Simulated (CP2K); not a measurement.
**r2SCAN-D3(BJ)/DZVP-MOLOPT-SR-GTH (core potential, ngrids 4) run of CH2O2 (formic acid)**

What is the vertical ionisation energy of CH2O2 (formic acid) at r2SCAN-D3(BJ)/DZVP-MOLOPT-SR-GTH (core potential, ngrids 4)? 

Program for the calculation: CP2K 2026.2.

1 further run of the same task is left out (it didn't finish). Runs told in other sessions of the task aren't counted.

## 1. The structure to begin with

CH2O2: 5 atoms, total charge 0, spin state singlet. As SMILES, `O=CO`. The shape is that of a PBE0-D4/def2-TZVP optimisation. This is one conformer, not always the lowest.

Bond lengths: O1–C2 1.194 Å, C2–O3 1.335 Å, C2–H4 1.099 Å, O3–H5 0.969 Å. Angles: O1–C2–O3 125.1°, O1–C2–H4 125.1°, O3–C2–H4 109.8°, C2–O3–H5 107.3°.

## 2. Energy and forces at r2SCAN-D3(BJ)/DZVP-MOLOPT-SR-GTH (core potential, ngrids 4)

qs.inp reads:

```
&GLOBAL
  PROJECT_NAME qs
  RUN_TYPE ENERGY_FORCE
  PRINT_LEVEL MEDIUM
&END
&FORCE_EVAL
  METHOD QUICKSTEP
  &DFT
    BASIS_SET_FILE_NAME BASIS_MOLOPT
    POTENTIAL_FILE_NAME POTENTIAL_UZH
    CHARGE 0
    MULTIPLICITY 1
    &QS
      METHOD GAPW_XC
      EPS_DEFAULT 1.0E-10
    &END
    &MGRID
      CUTOFF 280
      REL_CUTOFF 50
      NGRIDS 4
    &END
    &POISSON
      PERIODIC NONE
      POISSON_SOLVER WAVELET
    &END
    &SCF
      SCF_GUESS ATOMIC
      EPS_SCF 1.0E-06
      MAX_SCF 40
      &OT ON
        MINIMIZER DIIS
        PRECONDITIONER FULL_ALL
      &END
      &OUTER_SCF
        EPS_SCF 1.0E-06
        MAX_SCF 10
      &END
    &END
    &XC
      &XC_FUNCTIONAL
        &MGGA_X_R2SCAN
        &END
        &MGGA_C_R2SCAN
        &END
      &END
      &VDW_POTENTIAL
        POTENTIAL_TYPE PAIR_POTENTIAL
        &PAIR_POTENTIAL
          TYPE DFTD3(BJ)
          PARAMETER_FILE_NAME dftd3.dat
          REFERENCE_FUNCTIONAL r2SCAN
          R_CUTOFF 15
        &END
      &END
    &END
    &PRINT
      &MOMENTS
        PERIODIC F
        REFERENCE COM
        MAX_MOMENT 1
      &END
      &MO_CUBES
        NLUMO 1
        NHOMO -1
        WRITE_CUBE F
      &END
      &HIRSHFELD OFF
      &END
    &END
  &END
  &SUBSYS
    &CELL
      ABC [angstrom] 9.3 9.3 9.3
      PERIODIC NONE
    &END
    &COORD
      O     -0.387130    -0.425720     1.205310
      C     -0.230880    -0.347230     0.024010
      O      0.456980     0.613310    -0.598030
      H     -0.631770    -1.055030    -0.715060
      H      0.792790     1.214660     0.083770
    &END
    &TOPOLOGY
      &CENTER_COORDINATES
      &END
    &END
    &KIND O
      BASIS_SET DZVP-MOLOPT-SR-GTH-q6
      POTENTIAL GTH-SCAN-q6
    &END
    &KIND C
      BASIS_SET DZVP-MOLOPT-SR-GTH-q4
      POTENTIAL GTH-SCAN-q4
    &END
    &KIND H
      BASIS_SET DZVP-MOLOPT-SR-GTH-q1
      POTENTIAL GTH-SCAN-q1
    &END
  &END
  &PRINT
    &FORCES ON
    &END
  &END
&END
```

Launch:

```
$ OMP_NUM_THREADS=1 cp2k.psmp -i qs.inp > qs.out 2>&1
```

What it wrote:

```text
CP2K| version string:                                       CP2K version 2026.2
[...]
 GLOBAL| Method name                                                        CP2K
[...]
 GLOBAL| Run type                                                   ENERGY_FORCE
[...]
 DFT| Spin restricted Kohn-Sham (RKS) calculation                            RKS
 DFT| Multiplicity                                                             1
[...]
 DFT| Charge                                                                   0
[...]
 FUNCTIONAL| MGGA_X_R2SCAN:
[...]
 FUNCTIONAL| MGGA_C_R2SCAN:
[...]
 QS| Method:                                                             GAPW_XC
[...]
 QS| Density cutoff [a.u.]:                                                140.0
[...]
 QS| Relative density cutoff [a.u.]:                                        25.0
[...]
                             - Atoms:                                          5
[...]
                             - Spherical basis functions:                     49
[...]
 Number of electrons:                                                         18
[...]
     1 OT DIIS     0.15E+00    1.0     0.28241096       -35.2378781666 -3.52E+01
[...]
     4 OT DIIS     0.15E+00    1.0     0.00000005       -38.8596632778  2.43E-08
  *** SCF run converged in     4 steps ***
[...]
  Overlap energy of the core charge distribution:               0.00000069618800
  Self energy of the core charge distribution:               -100.79640386975629
  Core Hamiltonian energy:                                     28.96048306194671
  Hartree energy:                                              42.37817288081695
  Exchange-correlation energy:                                 -9.21640419679521
  Dispersion energy:                                           -0.00044609832909
[...]
  Dipole moment [Debye]
    X=  0.6191963E+00 Y=  0.7676861E+00 Z= -0.1278992E+01  Total=      1.6151059
[...]
 HOMO - LUMO gap [eV] :    6.162495
 ENERGY| Total FORCE_EVAL ( QS ) energy [hartree]            -38.859663274732632
 FORCES| Atomic forces [hartree/bohr]
 FORCES|   Atom     x               y               z               |f|
 FORCES|      1 -3.20721092E-03  2.54009423E-03  1.45047329E-02   1.50706854E-02
 FORCES|      2 -6.76139274E-03 -1.26350216E-02 -1.75527907E-02   2.26596704E-02
 FORCES|      3  6.14428102E-03  8.91552452E-03 -2.35631502E-03   1.10811095E-02
 FORCES|      4  1.23726543E-03  2.10153948E-03  1.07267985E-03   2.66419519E-03
 FORCES|      5  1.81491916E-03  3.26725481E-03  4.06501664E-03   5.52206898E-03
 FORCES| Sum    -7.72138056E-04  4.18939142E-03 -2.66676334E-04
 FORCES| Total atomic force                                       4.26829169E-03
[...]
```

Wall time 44 s (1 thread of Arm Neoverse V2, shared host); peak memory 0.5 GiB.

## 3. The doublet cation

gas.inp reads:

```
&GLOBAL
    PROJECT gas
    RUN_TYPE ENERGY_FORCE
    PRINT_LEVEL MEDIUM
&END

&FORCE_EVAL
    METHOD QS
    &DFT
        BASIS_SET_FILE_NAME BASIS_MOLOPT
        POTENTIAL_FILE_NAME POTENTIAL_UZH
        CHARGE 1
        MULTIPLICITY 2
        UKS T
        &QS
            METHOD GAPW_XC
            EPS_DEFAULT 1.0E-10
        &END
        &MGRID
            CUTOFF 280
            REL_CUTOFF 50
            NGRIDS 4
        &END
        &POISSON
            PERIODIC NONE
            POISSON_SOLVER WAVELET
        &END
        &SCF
            SCF_GUESS ATOMIC
            EPS_SCF 1.0E-06
            MAX_SCF 40
            &OT
                MINIMIZER DIIS
                PRECONDITIONER FULL_ALL
            &END
            &OUTER_SCF
                EPS_SCF 1.0E-06
                MAX_SCF 2
            &END
        &END
        &XC
            &XC_FUNCTIONAL
                &MGGA_X_R2SCAN
                &END
                &MGGA_C_R2SCAN
                &END
            &END
            &VDW_POTENTIAL
                POTENTIAL_TYPE PAIR_POTENTIAL
                &PAIR_POTENTIAL
                    TYPE DFTD3(BJ)
                    PARAMETER_FILE_NAME dftd3.dat
                    REFERENCE_FUNCTIONAL r2SCAN
                    R_CUTOFF 15
                &END
            &END
        &END
        &PRINT
            &MOMENTS
                PERIODIC F
                REFERENCE COM
                MAX_MOMENT 1
            &END
            &MO_CUBES
                NLUMO 2
                NHOMO -1
                WRITE_CUBE F
            &END
            &HIRSHFELD OFF
            &END
        &END
    &END
    &SUBSYS
        &CELL
            ABC 9.3 9.3 9.3
            PERIODIC NONE
        &END
        &COORD
            O     -0.387130    -0.425720     1.205310
            C     -0.230880    -0.347230     0.024010
            O      0.456980     0.613310    -0.598030
            H     -0.631770    -1.055030    -0.715060
            H      0.792790     1.214660     0.083770
        &END
        &TOPOLOGY
            &CENTER_COORDINATES
            &END
        &END
        &KIND O
            BASIS_SET DZVP-MOLOPT-SR-GTH-q6
            POTENTIAL GTH-SCAN-q6
        &END
        &KIND C
            BASIS_SET DZVP-MOLOPT-SR-GTH-q4
            POTENTIAL GTH-SCAN-q4
        &END
        &KIND H
            BASIS_SET DZVP-MOLOPT-SR-GTH-q1
            POTENTIAL GTH-SCAN-q1
        &END
    &END
    &PRINT
        &FORCES ON
        &END
    &END
&END
```

Launch:

```
$ OMP_NUM_THREADS=1 cp2k.psmp -i gas.inp > gas.out 2>&1
```

What it wrote:

```text
CP2K| version string:                                       CP2K version 2026.2
[...]
 GLOBAL| Method name                                                        CP2K
[...]
 GLOBAL| Run type                                                   ENERGY_FORCE
[...]
 DFT| Spin unrestricted (spin-polarized) Kohn-Sham calculation               UKS
 DFT| Multiplicity                                                             2
[...]
 DFT| Charge                                                                   1
[...]
 FUNCTIONAL| MGGA_X_R2SCAN:
[...]
 FUNCTIONAL| MGGA_C_R2SCAN:
[...]
 QS| Method:                                                             GAPW_XC
[...]
 QS| Density cutoff [a.u.]:                                                140.0
[...]
 QS| Relative density cutoff [a.u.]:                                        25.0
[...]
                             - Atoms:                                          5
[...]
                             - Spherical basis functions:                     49
[...]
 Number of electrons:                                                          9
[...]
     1 OT DIIS     0.15E+00    1.9     0.13596015       -35.1684981889 -3.52E+01
[...]
    11 OT DIIS     0.15E+00    1.8     0.00000091       -38.4457881805 -2.92E-08
  *** SCF run converged in    11 steps ***
[...]
  Overlap energy of the core charge distribution:               0.00000069618800
  Self energy of the core charge distribution:               -100.79640386975629
  Core Hamiltonian energy:                                     28.48686941946686
  Hartree energy:                                              42.88612378707933
  Exchange-correlation energy:                                 -8.84023875906957
  Dispersion energy:                                           -0.00044609832909
[...]
  Dipole moment [Debye]
    X= -0.8207679E-01 Y= -0.1682507E+00 Z= -0.3226247E+00  Total=      0.3730035
[...]
 HOMO - LUMO gap [eV] :    2.507313
 ENERGY| Total FORCE_EVAL ( QS ) energy [hartree]            -38.445788141992885
 FORCES| Atomic forces [hartree/bohr]
 FORCES|   Atom     x               y               z               |f|
 FORCES|      1 -1.08551609E-02 -6.63081713E-03  5.97571727E-02   6.10960059E-02
 FORCES|      2  2.61765906E-02  2.67042392E-02 -9.66658061E-02   1.03646555E-01
 FORCES|      3 -2.12047542E-02 -2.71472061E-02  3.24169999E-02   4.73019480E-02
 FORCES|      4 -7.86101411E-03 -1.10314225E-02  6.43807178E-03   1.49978863E-02
 FORCES|      5  1.12641647E-02  1.77502952E-02  5.06051850E-03   2.16232106E-02
 FORCES| Sum    -2.48017396E-03 -3.54911357E-04  7.00695679E-03
 FORCES| Total atomic force                                       7.44141575E-03
[...]
```

It took 96 s on 1 thread of Arm Neoverse V2, shared host; peak memory 0.64 GiB.

## 4. Outcome

At r2SCAN-D3(BJ)/DZVP-MOLOPT-SR-GTH (core potential, ngrids 4):

| quantity | value |
| --- | --- |
| singlet CH2O2: total energy | -38.85966 Eh |
| singlet CH2O2: dipole moment | 1.62 D |
| singlet CH2O2: HOMO energy | -7.26 eV |
| singlet CH2O2: LUMO energy | -1.10 eV |
| singlet CH2O2: HOMO–LUMO gap | 6.16 eV |
| singlet CH2O2: dispersion energy | -1.17 kJ/mol |
| doublet cation: total energy | -38.44579 Eh |
| doublet cation: HOMO energy (highest over α and β) | -17.42 eV |
| doublet cation: LUMO energy (lowest over α and β) | -14.91 eV |
| doublet cation: dispersion energy | -1.17 kJ/mol |
| doublet cation: ⟨S²⟩ | 0.757 |
| doublet cation: largest force on an atom | 5.330 eV/Å |
| vertical ionisation energy (to the doublet cation) | 11.262 eV |

What this shows: The vertical ionisation energy comes to 11.26 eV (260 kcal/mol). The negative HOMO energy of the first species, 7.26 eV, lies 4.00 eV below that difference.
